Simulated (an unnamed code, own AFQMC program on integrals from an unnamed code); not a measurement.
**Where AFQMC and coupled cluster stand for C$_{2}$H$_{5}$Cl$_{2}$InO, singlet**

```yaml
atoms:
  - { symbol: C, position_ang: [0.0339, -1.3564, 0.5205] }
  - { symbol: C, position_ang: [1.0340, -0.2232, 0.4121] }
  - { symbol: O, position_ang: [0.4450, 1.0476, 0.5396] }
  - { symbol: In, position_ang: [-0.8896, 1.7362, -0.7552] }
  - { symbol: Cl, position_ang: [-1.3044, 0.6675, -2.7914] }
  - { symbol: Cl, position_ang: [-2.0201, 3.7022, -0.2556] }
  - { symbol: H, position_ang: [0.5352, -2.3365, 0.4895] }
  - { symbol: H, position_ang: [-0.6828, -1.3305, -0.3196] }
  - { symbol: H, position_ang: [-0.5293, -1.2869, 1.4638] }
  - { symbol: H, position_ang: [1.7740, -0.3020, 1.2295] }
  - { symbol: H, position_ang: [1.6042, -0.3180, -0.5331] }
```

Basis def2-SVP with its core potentials. Only valence electrons are correlated. Integrals, coupled cluster, full CI and functionals: unnamed code; the random walks run on the same integrals in our own AFQMC program. The CISD trial takes its coefficients from CCSD amplitudes. Released means that phaseless walkers are propagated on without the constraint, phases kept. Uncertainties: one standard error, sampling alone. No spin–orbit coupling.

Determinant: RHF, the one that the program's search chose, which needn't be the lowest solution. The geometry is a PBE0/def2-SVP stationary point of this or a neighbouring charge and spin state.

No full CI on the walks' own integrals is used here. The released AFQMC energy serves as the reference, which it does only where one determinant dominates, the energy is flat over the last release times and near the phaseless one (40 meV or 2 meV an electron, half that with transition metals). On small molecules, where full CI could be run and the noise was under 10 meV, such values lay within 10 meV of it in 19 cases of 20, a flattering rate, since the rule was set on those same cases; what remains of the bias isn't in the error bar.

Cautions: no spin-orbit coupling; inner d shell frozen; the ph-AFQMC/HF walk drifts between its halves (2.0 errors); the released value is read at 0.90 1/Eh with a noise of 14 meV, more than in the cases checked (meV from the phaseless value at times in 1/Eh: -7 ± 13 at 0.21, -29 ± 13 at 0.42, -19 ± 19 at 0.63, -7 ± 14 at 0.90).

- T1 diagnostic: 0.0131
- weight of the determinant in the CISD state: 0.753
- size of the correlated space: 36 electrons in 107 orbitals

Reference: AFQMC with the constraint released, correlation energy -23.662 ± 0.014 eV.

```csv
level,E − E(reference) (kcal/mol),share of correlation (%)
HF,545.66 ± 0.32,0.00
MP2,50.51 ± 0.32,90.74
CCSD,15.70 ± 0.32,97.12
CCSD(T),2.10 ± 0.32,99.62
ph-AFQMC/HF,-5.65 ± 1.13,101.04
ph-AFQMC/CISD,0.17 ± 0.39,99.97
```

Released energies are given only where the last usable release times agree within the noise; a slower fall can still hide under it.

Wall times with 11 atoms in the input: CCSD(T)/def2-SVP in the unnamed code, 2.4 s on one NVIDIA H100 GPU, with one thread of AMD EPYC 7R13 (Zen 3). Each time covers all that its run computed. The hosts and some GPUs were shared, so the times are rough. The unnamed code was a development build.
